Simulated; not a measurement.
Anti-La2O3-type Mg₃Sb₂, treated with LDA (PAW).

Run with plane-wave cutoff 520 eV, 12×12×6 k mesh (along the axes of the cell as run), Fermi–Dirac smearing 0.01 eV, scalar-relativistic PAW data made under PBE.

Cell (relaxed at this level):

```cif
data_Mg3Sb2
_chemical_formula_sum 'Mg3 Sb2'
_space_group_name_H-M_alt 'P-3m1'
_space_group_IT_number 164
_space_group_name_Hall '-P 3 2"'
_cell_length_a 4.49856
_cell_length_b 4.49856
_cell_length_c 7.11498
_cell_angle_alpha 90.000
_cell_angle_beta 90.000
_cell_angle_gamma 120.000
loop_
_atom_site_label
_atom_site_type_symbol
_atom_site_symmetry_multiplicity
_atom_site_Wyckoff_symbol
_atom_site_fract_x
_atom_site_fract_y
_atom_site_fract_z
_atom_site_occupancy
Mg1 Mg 1 a 0.00000 0.00000 0.00000 1
Mg2 Mg 2 d 0.66667 0.33333 0.36771 1
Sb1 Sb 2 d 0.33333 0.66667 0.22456 1
```

Problem. Estimate the bulk modulus B0, band gap, smallest direct gap on the k points sampled and pressure derivative B′ of the bulk modulus that the calculation returns.

Solution. 
bulk modulus B0: 47.7 GPa
band gap: 0.10 eV
smallest direct gap on the k points sampled: 1.20 eV
pressure derivative B′ of the bulk modulus: 4.3

Note: the bulk modulus comes from volumes at which shape and atoms were relaxed.

Spin–orbit coupling is not included; it can close the smallest gap of 0.10 eV.

Computed values are for the static lattice.

It cost about 7 core-minutes (a rough figure) of CPU time.
